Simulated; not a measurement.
**Reading a saddle point**

A first-order saddle point of CH2OS, closed shell, PBE0-D4/def2-TZVP, with one imaginary mode of 1710i cm⁻¹:

```
5
angstrom
H 0.5834 -0.8381 0.6743
O 0.2554 -0.8808 -0.6376
C -0.1996 0.2431 -0.3098
H -0.7021 0.8848 -1.0362
S 0.0629 0.5910 1.3094
```

Program: an electronic-structure code. Basis: def2-TZVPP and def2-QZVPP. Cores are frozen in the correlated methods. Extrapolation: Hartree–Fock as exp(−7.88 √X), correlation as X^−2.97.

Which contacts change along the imaginary mode, and what lies on either side? (Judge from chemistry; the calculation decides.)

The calculation gives: The step is CH₂OS ([OH][CH][S]) → CH₂OS ([O][CH][SH]). Shortening one way: H1–S5; lengthening the same way: H1–O2.
```json
{"pair": "H1–S5", "one side (Å)": "2.60", "saddle (Å)": "1.65", "other side (Å)": "1.34"}
{"pair": "H1–O2", "one side (Å)": "0.97", "saddle (Å)": "1.35", "other side (Å)": "2.61"}
```

Which side is lower, and how far does the saddle lie above each? (To be estimated.)

By the calculation: The side with H1–S5 short is lower by 2.7 kJ/mol; the saddle lies 132.2 kJ/mol above it and 129.6 kJ/mol above the other (CCSD(T) at an estimated basis limit (MP2 extrapolated from triple and quadruple zeta, plus CCSD(T) − MP2 in triple zeta); electronic energies).

No T1 diagnostic of these runs exceeds 0.023.

Labels in which every atom is bracketed show which atoms are joined, not bond orders.

For scale, one of the runs: CCSD(T)/def2-TZVPP, 132 basis functions, launched by `dft run in.yaml --threads 2 --pin off --events-out ev --progress --plain --max-ram 4352MiB`. The run took 12 s on 2 CPU threads of an Intel Xeon Platinum 8488C (shared host), with 0.67 GiB of host memory at its peak.
